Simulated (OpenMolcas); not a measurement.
# CH4BO (SMILES [BH]OC): a chain of runs

We compute a single-point energy (ROHF/ANO-RCC-MB), then the energy (CASSCF(3,3)/ANO-RCC-VDZP), then an energy scan (CASPT2(3,3)/ANO-RCC-VDZP), then an energy scan (SC-NEVPT2(3,3)/ANO-RCC-VDZP), then the energy along one coordinate (MC-PDFT[tPBE](3,3)/ANO-RCC-VDZP) of CH4BO. 

The calculation is run with OpenMolcas 26.06.

### 1 The system as given

CH4BO has 7 atoms, charge 0, and is taken as a doublet. SMILES: `[BH]OC`. The coordinates come from a PBE0-D4/def2-TZVP relaxation. This is one conformer, not always the lowest.

Bond lengths: B1–O2 1.320 Å, O2–C3 1.426 Å, B1–H4 1.207 Å, C3–H5 1.093 Å, C3–H6 1.090 Å, C3–H7 1.090 Å. Angles: B1–O2–C3 124.1°, O2–B1–H4 124.7°, O2–C3–H5 110.9°, O2–C3–H6 108.4°, O2–C3–H7 108.4°, H5–C3–H6 109.9°, H5–C3–H7 109.9°, H6–C3–H7 109.2°.

### 2 The energy at ROHF/ANO-RCC-MB (DKH2) (run 1)

File struct.xyz:

```xyz
7

B     -1.319600    -1.025700    -0.172900
O     -0.272400    -0.707100     0.564500
C      0.642200     0.338600     0.243900
H     -1.628500    -0.474200    -1.201600
H      0.357800     0.834000    -0.687600
H      0.643000     1.059300     1.062300
H      1.638900    -0.092800     0.145600
```

File step1.inp:

```
* CH4BO Hartree-Fock
&GATEWAY
Coord = struct.xyz
Basis = ANO-RCC-MB
Group = NoSym
&SEWARD
&SCF
UHF
Spin = 2
PrOrbitals = 0
&RASSCF
FileOrb = $Project.UnaOrb
Spin = 2
Nactel = 1 0 0
Inactive = 11
Ras2 = 1
OutOrbitals = Canonical
OrbListing = Nothing
```

Started as:

```sh
export MOLCAS_MEM=1860
pymolcas step1.inp > step1.log
```

Log, cut to the lines that bear on the results:

```text
--- Start Module: gateway ---
[...]
--- Stop Module: gateway /rc=_RC_ALL_IS_WELL_ ---
[...]
      Basis functions           19
[...]
--- Start Module: scf ---
[...]
       Convergence after  13 Iterations
[...]
::    Total SCF energy                               -139.6246794324
[...]
      Total spin, S                                     0.5026733752
[...]
--- Stop Module: scf /rc=_RC_ALL_IS_WELL_ ---
--- Start Module: rasscf ---
[...]
      Number of active orbitals                  1
[...]
      Spin quantum number                      0.5
[...]
      Active orbitals                            1
[...]
      Number of CSFs                             1
[...]
      Number of root(s) required                 1
[...]
      Convergence after  7 iterations
[...]
      printout of CI-coefficients larger than  0.05 for root  1
      energy=    -139.623967
      conf/sym  1     Coeff  Weight
             1  u   1.00000 1.00000
      Natural orbitals and occupation numbers for root  1
      sym 1:   1.000000
      ************************************************************************************************************************
      *                                                    Final results                                                     *
[...]
::    RASSCF root number  1 Total energy:   -139.62396701
[...]
      Total electronic charge=   23.000000
      Total            charge=   -0.000000
[...]
      Dipole Moment (debye):
      Origin of the operator (angstrom)=   -0.2361   -0.3997    0.2176
                   X=  1.0455E+00               Y=  1.4092E+00               Z= -6.3528E-01           Total=  1.8661E+00
      Quadrupole Moment (debye*angstrom):
[...]
--- Stop Module: rasscf /rc=_RC_ALL_IS_WELL_ ---
[...]
```

Wall time 2.7 s (1 thread of Arm Neoverse V2, shared host); peak memory 0.38 GiB.

### 3 The energy at CASSCF(3,3)/ANO-RCC-VDZP (DKH2) (run 2)

struct.xyz is that of step 2.

File step2.inp:

```
* CH4BO CASSCF

&GATEWAY
  Coord=struct.xyz
  Basis=ANO-RCC-MB
  Group=NoSym

&SEWARD

&RASSCF
  FileOrb=$CurrDir/step1.RasOrb
  Alter=2
  1 9 11
  1 13 15
  Spin=2
  Nactel=3 0 0
  Inactive=10
  Ras2=3
  OrbListing=Nothing
>>> COPY $Project.RunFile RUNFIL1
>>> COPY $Project.RasOrb INPORB

&GATEWAY
  Coord=struct.xyz
  Basis=ANO-RCC-VDZP
  Group=NoSym

&SEWARD
>>> COPY $Project.RunFile RUNFIL2

&EXPBAS

&RASSCF
  FileOrb=$Project.ExpOrb
  Spin=2
  Nactel=3 0 0
  Inactive=10
  Ras2=3
  OrbListing=Nothing
```

Started as:

```sh
export MOLCAS_MEM=1860
pymolcas step2.inp > step2.log
```

Log, cut to the lines that bear on the results:

```text
--- Start Module: gateway ---
[...]
      Basis functions           19
[...]
      Number of active orbitals                  3
[...]
      Spin quantum number                      0.5
[...]
      Active orbitals                            3
[...]
      Number of CSFs                             8
[...]
      Number of root(s) required                 1
[...]
      Convergence after 14 iterations
[...]
      printout of CI-coefficients larger than  0.05 for root  1
      energy=    -139.638309
      conf/sym  111     Coeff  Weight
             1  2u0   0.99549 0.99101
             8  0u2   0.09466 0.00896
      Natural orbitals and occupation numbers for root  1
      sym 1:   1.982016   1.000030   0.017954
      ************************************************************************************************************************
      *                                                    Final results                                                     *
[...]
::    RASSCF root number  1 Total energy:   -139.63830908
[...]
      Basis functions           62
[...]
      Convergence after 15 iterations
[...]
::    RASSCF root number  1 Total energy:   -139.84520598
[...]
      Total electronic charge=   23.000000
      Total            charge=   -0.000000
[...]
```

Run time: 8.4 s. Hardware: 1 thread of Arm Neoverse V2, shared host; peak memory 0.41 GiB.

[end of part 1 of 4]
